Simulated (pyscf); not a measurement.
`[OH][PH][O][GaH2]` + `[H][H]` -> `[OH][PH][OH]` + `[GaH3]`, a four-centre exchange (singlet surface; Ga–O, H–H broken, H–O, Ga–H formed). Single points on ωB97X-D3(BJ)/def2-SVP structures (PySCF, gas phase). Energies in eV from the separated reactants.

Small-basis levels: PySCF, no dispersion term, spherical d functions. GFN2-xTB: tblite. Cost: rough CPU time at the saddle relative to B3LYP/6-31G*+LANL2DZ, from one job on a shared machine.

| level | barrier | reaction energy | cost |
|---|---|---|---|
| PBE/6-31G*+LANL2DZ | 1.23 | +1.16 | 2 |
| B3LYP/3-21G | 1.49 | +2.29 | 1 |
| B3LYP/LANL2DZ | 1.22 | +1.27 | 0.7 |
| M06-2X/6-31G*+LANL2DZ | ___ | +1.33 | 3 |
| PBE/def2-SVP | 0.85 | +0.88 | 2 |
| B3LYP/def2-SVP | 1.07 | +0.84 | 2 |
| GFN2-xTB | 0.81 | +0.95 | – |
| ωB97M-D3(BJ)/def2-TZVP | ___ | +0.81 | – |

Complete the blanks.


- M06-2X/6-31G*+LANL2DZ, barrier: 1.50
- ωB97M-D3(BJ)/def2-TZVP, barrier: 1.18

Against the last row the barrier runs from -0.37 (GFN2-xTB) to +0.31 eV (M06-2X/6-31G*+LANL2DZ). At B3LYP/3-21G, B3LYP/LANL2DZ, PBE/def2-SVP, GFN2-xTB this geometry lies under one side, so the entry may be no barrier of that level: it is a single point on another level's saddle. ωB97M-D3(BJ)/def2-TZVP has limits of its own. On the reactant side the descent ends in a loose pair with H₂ (the Ga–P and Ga–O contacts there lie inside HO–PH–O–GaH₂), 0.07 eV under the separated species and 1.33 eV under the saddle at ωB97X-D3(BJ)/def2-TZVP. On the product side the descent ends in an adduct with a Ga–O contact (not fully relaxed), 0.65 eV under the separated species and 0.91 eV under the saddle at ωB97X-D3(BJ)/def2-TZVP. What is counted as broken (Ga–O) persists as a longer contact in the product adduct; parting that adduct is a step of its own. At the saddle there is also a short Ga–H contact that neither side keeps. HO–PH–O–GaH₂ is closed into a four-membered ring by a dative Ga–O contact from the OH oxygen; P merely sits across the ring from Ga. This is the saddle that the search found; another between the same sides may lie lower. In the def2 sets elements up to Kr have no core potential.
